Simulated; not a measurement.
Saddle point of CH4FNO2, singlet (CH₃NO₂ ([NH2][C]([O])[OH]) + HF → CH₃NO₂ ([NH2][C]([O])[OH]) + HF; bonds formed: H1–F7, O5–H6; bonds broken: H1–O2, H6–F7), PBE0-D4/def2-TZVP structure:

```json
{"atom": "H1", "x (Å)": "-0.1743", "y (Å)": "0.3918", "z (Å)": "-1.5965"}
{"atom": "O2", "x (Å)": "-0.2883", "y (Å)": "-0.5442", "z (Å)": "-1.0009"}
{"atom": "C3", "x (Å)": "-0.0079", "y (Å)": "-0.1715", "z (Å)": "0.1879"}
{"atom": "N4", "x (Å)": "-0.0492", "y (Å)": "-1.0678", "z (Å)": "1.1701"}
{"atom": "O5", "x (Å)": "0.3109", "y (Å)": "1.0337", "z (Å)": "0.4644"}
{"atom": "H6", "x (Å)": "0.2636", "y (Å)": "1.5449", "z (Å)": "-0.5258"}
{"atom": "F7", "x (Å)": "0.0745", "y (Å)": "1.6161", "z (Å)": "-1.7709"}
{"atom": "H8", "x (Å)": "0.1692", "y (Å)": "-0.7859", "z (Å)": "2.1075"}
{"atom": "H9", "x (Å)": "-0.2985", "y (Å)": "-2.0173", "z (Å)": "0.9641"}
```

Energies are electronic, without zero-point energy. Barriers and step energies count from the start structure reached by relaxing down the imaginary mode; all methods use the PBE0-D4 structures, on which another method's saddle can fall below an end. Basis: def2-TZVPP, with def2-QZVPP for the basis limit; cores frozen in the correlated methods. B3LYP uses VWN-RPA correlation. Extrapolation: Hartree–Fock as exp(−7.88 √X), correlation as X^−2.97.

```csv
method,barrier (kcal/mol),step energy (kcal/mol)
SPW92,-1.30,0.00
PBE-D4,3.82,0.00
BLYP-D4,?,0.00
r2SCAN-D4,?,0.00
B97M-V,8.38,0.00
PBE0-D4,5.69,0.00
B3LYP-D4,6.88,0.00
r2SCAN0-D4,6.14,0.00
BHLYP-D4,9.09,0.00
CAM-B3LYP-D4,6.29,0.00
wB97X-V,6.96,0.00
wB97M-V,?,0.00
B2PLYP,7.40,0.00
PBE-QIDH,6.96,0.00
RPA on PBE,7.38,0.00
HF,14.89,-0.01
MP2,7.35,0.00
CCSD,9.20,0.00
CCSD(T),7.99,0.00
```

(1) Fill in the withheld barriers. (An estimate is asked for; the value comes from the calculation.)

The T1 diagnostic stays at or below 0.015.

Answers

(1) By the calculation: BLYP-D4 5.75; r2SCAN-D4 4.67; wB97M-V 7.39 kcal/mol. Each is the energy of the saddle less that of the start structure, by the same method.

For comparison, the barrier by CCSD(T) at an estimated basis limit (MP2 extrapolated from triple and quadruple zeta, plus CCSD(T) − MP2 in triple zeta) is 8.24 kcal/mol.

Labels in which every atom is bracketed show which atoms are joined, not bond orders.

For scale, one of the runs: CCSD(T)/def2-TZVPP, 211 basis functions, launched by `dft run in.yaml --threads 4 --pin off --events-out ev --progress --plain --max-ram 9574MiB`. Hardware: 4 CPU threads of an Arm Neoverse V1, shared host. Wall time 110 s; peak host memory 3.4 GiB.
